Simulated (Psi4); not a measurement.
# DSD-PBEP86/def2-TZVPPD (density fitting for correlation) run of AlH (SMILES [AlH])

What is the vertical ionisation energy of AlH at DSD-PBEP86/def2-TZVPPD (density fitting for correlation)? The job is set up through a Python script.

The calculation is run with Psi4 1.11.

2 further runs of the same task are left out: 2 set aside as unsound or not needed.

## (1) The structure to begin with

AlH has 2 atoms, charge 0, and is taken as a singlet. As SMILES, `[AlH]`. The shape is that of a PBE0-D4/def2-TZVP optimisation.

Bond lengths: Al1–H2 1.665 Å.

## (2) The energy at DSD-PBEP86/def2-TZVPPD (density fitting for correlation)

Contents of run.py:

```python
import psi4

psi4.set_memory('1600 MB')
psi4.set_num_threads(1)
psi4.set_output_file('psi4.out', False)

m = psi4.geometry("""
0 1
Al
H 1 1.66475
symmetry c1
no_reorient
no_com
""")

options = {'puream': True, 'e_convergence': 1e-09, 'd_convergence': 1e-08, 'scf_type': 'pk', 'dft_radial_points': 99, 'dft_spherical_points': 590, 'num_frozen_docc': 5}
psi4.set_options(options)

e = psi4.energy('dsd-pbep86/def2-TZVPPD')
print(f'total energy {e:.8f} hartree = {e * 27.211386:.5f} eV')
for k, v in sorted(psi4.core.scalar_variables().items()):
    print(f'{k:45s} {v:18.10f}')
```

Launch:

```sh
$ python run.py
```

psi4.out:

```text
[...]
  Running in c1 symmetry.
[...]
  Nuclear repulsion =    4.132334427817991
[...]
  Multiplicity = 1
[...]
  Nalpha       = 7
  Nbeta        = 7
[...]
    Number of basis functions: 65
[...]
   @RKS iter   1:  -242.66101913316132   -4.84322e-01   2.24158e-03 DIIS/ADIIS
[...]
   @RKS iter   8:  -242.66653515179402   -6.46878e-11   8.83038e-09 DIIS
[...]
    Orbital Energies [Eh]
    ---------------------
    Doubly Occupied:
       1A    -57.631635     2A     -4.640922     3A     -3.032509
       4A     -3.032509     5A     -3.029127     6A     -0.452966
       7A     -0.264958
[...]
  @RKS Final Energy:  -242.66653515179402
   => Energetics <=
    Nuclear Repulsion Energy =              4.1323344278179910
    One-Electron Energy =                -345.6115424695478850
    Two-Electron Energy =                 104.1840303108645571
    DFT Exchange-Correlation Energy =      -5.3713574209286552
    Empirical Dispersion Energy =           0.0000000000000000
    VV10 Nonlocal Energy =                  0.0000000000000000
    Total Energy =                       -242.6665351517940223
[...]
 Multipole Moments:
 ------------------------------------------------------------------------------------
     Multipole            Electronic (a.u.)      Nuclear  (a.u.)        Total (a.u.)
 ------------------------------------------------------------------------------------
 L = 1.  Multiply by 2.5417464519 to convert [e a0] to [Debye]
 Dipole X            :          0.0000000            0.0000000            0.0000000
 Dipole Y            :         -0.0000000            0.0000000           -0.0000000
 Dipole Z            :         -1.5776224            1.5600499           -0.0175725
 Magnitude           :                                                    0.0175725
[...]
```

On the terminal:

```text
total energy -242.70240857 hartree = -6604.26892 eV
CURRENT ENERGY                                   -242.7024085698
CURRENT REFERENCE ENERGY                         -242.6665351518
DD SOLVATION ENERGY                                 0.0000000000
DFT FUNCTIONAL TOTAL ENERGY                      -242.6665351518
DFT TOTAL ENERGY                                 -242.7024085698
DFT VV10 ENERGY                                     0.0000000000
DFT XC ENERGY                                      -5.3713574209
DOUBLE-HYBRID CORRECTION ENERGY                    -0.0358734180
DSD-PBEP86 DOUBLE-HYBRID CORRECTION ENERGY         -0.0358734180
DSD-PBEP86 TOTAL ENERGY                          -242.7024085698
GRID ELECTRONS ALPHA                                6.9999999963
GRID ELECTRONS BETA                                 6.9999999963
GRID ELECTRONS TOTAL                               13.9999999926
NUCLEAR REPULSION ENERGY                            4.1323344278
ONE-ELECTRON ENERGY                              -345.6115424695
PCM POLARIZATION ENERGY                             0.0000000000
PE ENERGY                                           0.0000000000
SCF ITERATION ENERGY                             -242.6665351518
SCF ITERATIONS                                      8.0000000000
SCF TOTAL ENERGY                                 -242.6665351518
TWO-ELECTRON ENERGY                               104.1840303109
XC GRID RADIAL POINTS                              99.0000000000
XC GRID SPHERICAL POINTS                          590.0000000000
XC GRID TOTAL POINTS                           113074.0000000000
```

Run time: 2.5 s. Hardware: 1 thread of Intel Xeon 6975P-C (Granite Rapids), shared host; peak memory 0.45 GiB.

## (3) The doublet cation at the same level

Contents of run.py:

```python
import psi4

psi4.set_memory(1600000000)
psi4.set_num_threads(1)
psi4.set_output_file('run.log', False)

molecule = psi4.geometry("""
1 2
Al     0.00000000     0.00000000    -0.04845258
H      0.00000000     0.00000000     3.09746899
units bohr
symmetry c1
""")

options = {'basis': 'def2-TZVPPD', 'reference': 'uks', 'puream': True, 'e_convergence': 1e-09, 'd_convergence': 1e-08, 'scf_type': 'pk', 'dft_radial_points': 99, 'dft_spherical_points': 590, 'num_frozen_docc': 5, 'maxiter': 100}
psi4.set_options(options)

result, w = psi4.energy('dsd-pbep86', return_wfn=True)
print(f'total energy {result:.8f} hartree = {result * 27.211386:.5f} eV')
```

Launch:

```sh
$ python run.py
```

run.log:

```text
[...]
  Running in c1 symmetry.
[...]
  Nuclear repulsion =    4.132334424344851
[...]
  Multiplicity = 2
[...]
  Nalpha       = 7
  Nbeta        = 6
[...]
    Number of basis functions: 65
[...]
   @UKS iter   1:  -242.35658632996399   -1.79889e-01   2.40542e-03 DIIS/ADIIS
[...]
   @UKS iter  11:  -242.38305825380093   -6.05382e-12   3.72800e-09 DIIS
[...]
   @S^2 Observed:                7.742900755E-01
[...]
    Orbital Energies [Eh]
    ---------------------
    Alpha Occupied:
       1A    -57.960106     2A     -4.966126     3A     -3.356406
       4A     -3.355983     5A     -3.355983     6A     -0.756526
       7A     -0.584448
    Alpha Virtual:
       8A     -0.247670     9A     -0.247670    10A     -0.129415
      11A     -0.106190    12A     -0.068513    13A     -0.068513
      14A     -0.060689    15A     -0.060689    16A     -0.027848
      17A      0.011861    18A      0.059377    19A      0.059377
      20A      0.073056    21A      0.073056    22A      0.097298
      23A      0.097298    24A      0.104735    25A      0.145212
[...]
  @UKS Final Energy:  -242.38305825380093
   => Energetics <=
    Nuclear Repulsion Energy =              4.1323344243448510
    One-Electron Energy =                -341.2826344803474399
    Two-Electron Energy =                 100.0670671795143392
    DFT Exchange-Correlation Energy =      -5.2998253773126676
    Empirical Dispersion Energy =           0.0000000000000000
    VV10 Nonlocal Energy =                  0.0000000000000000
    Total Energy =                       -242.3830582538009253
[...]
 Multipole Moments:
 ------------------------------------------------------------------------------------
     Multipole            Electronic (a.u.)      Nuclear  (a.u.)        Total (a.u.)
 ------------------------------------------------------------------------------------
 L = 1.  Multiply by 2.5417464519 to convert [e a0] to [Debye]
 Dipole X            :         -0.0000000            0.0000000           -0.0000000
 Dipole Y            :          0.0000000            0.0000000            0.0000000
 Dipole Z            :         -1.7221108            1.5600499           -0.1620609
 Magnitude           :                                                    0.1620609
[...]
```

On the terminal:

```text
total energy -242.40256224 hartree = -6596.10969 eV
```

Wall time 3.9 s (1 thread of Intel Xeon 6975P-C (Granite Rapids), shared host); peak memory 0.45 GiB.

## (4) What came out

Level: DSD-PBEP86/def2-TZVPPD (density fitting for correlation), 5 core orbitals frozen.

| quantity | value |
| --- | --- |
| singlet AlH: total energy | -242.70241 Eh |
| singlet AlH: HOMO energy (SCF part's orbitals) | -7.21 eV |
| singlet AlH: LUMO energy (SCF part's orbitals) | -0.22 eV |
| singlet AlH: HOMO–LUMO gap (SCF part's orbitals) | 6.99 eV |
| doublet cation: total energy | -242.40256 Eh |
| doublet cation: HOMO energy (SCF part's orbitals) (highest over α and β) | -15.90 eV |
| doublet cation: LUMO energy (SCF part's orbitals) (lowest over α and β) | -8.26 eV |
| doublet cation: ⟨S²⟩ | 0.774 |
| vertical ionisation energy (to the doublet cation) | 8.159 eV |

**Reading.** Removing an electron at fixed nuclei costs 8.16 eV (188 kcal/mol). −ε(HOMO) before ionisation, 7.21 eV, is 0.95 eV below this ionisation energy.
